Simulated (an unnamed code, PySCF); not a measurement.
Molecule: C4H8O, charge 0, multiplicity 1. 
Geometry from a B3LYP-D3(BJ)/def2-TZVP (unnamed code) optimisation:
```
C
H 1 1.0995
C 1 1.5109 2 104.88
O 3 1.2031 1 125.47 2 120.13
H 3 1.1127 4 120.29 1 -179.51
C 1 1.5223 2 109.68 3 121.10
H 6 1.0896 1 111.26 2 -60.31
H 6 1.0910 7 108.64 1 -121.80
H 6 1.0910 7 107.43 8 -116.98
C 1 1.5357 2 107.29 3 -115.92
H 10 1.0904 1 110.34 2 -59.88
H 10 1.0919 11 107.93 1 -122.28
H 10 1.0920 11 108.02 12 -116.69
```
Charge 0, spin multiplicity 1.


Quantity: enthalpy of formation at 298 K (from the atomisation energy, B3LYP-D3(BJ)/def2-TZVP harmonic zero-point and thermal terms from PySCF, and the atoms' enthalpies of formation in the G2/97 table; no spin-orbit terms, and no core term in the frozen-core levels), in kcal/mol. Cores are frozen in the correlated levels unless marked. UHF or UKS for open shells. Spin-orbit coupling is left out. No relativistic terms. The coupled-cluster limit lacks core correlation, which all-electron functionals hold. CBS marks a two-point X^-3 extrapolation of the correlation energy; Hartree-Fock from the larger set. [CCSD(T)-MP2]/basis is that difference in the basis named.

```
level                                                     program  enthalpy of formation at 298 K (kcal/mol)
-------------------------------------------------  --------------  -----------------------------------------
PBE-D4/def2-TZVPD                                 unnamed + dftd4                                      -78.7
r2SCAN-D3(BJ)/def2-TZVPD                          unnamed + dftd3                                      -52.0
LC-wPBE/def2-TZVPD                                        unnamed                                      -48.5
wB97X/def2-TZVPD                                          unnamed                                      -48.1
B2PLYP-D3(BJ)/def2-TZVPD                          unnamed + dftd3                                      -39.1
MP2/6-31G*                                                unnamed                                       35.2
RI-MP2/CBS(cc-pVTZ,cc-pVQZ)+[CCSD(T)-MP2]/cc-pVTZ         unnamed                                      -49.9
```
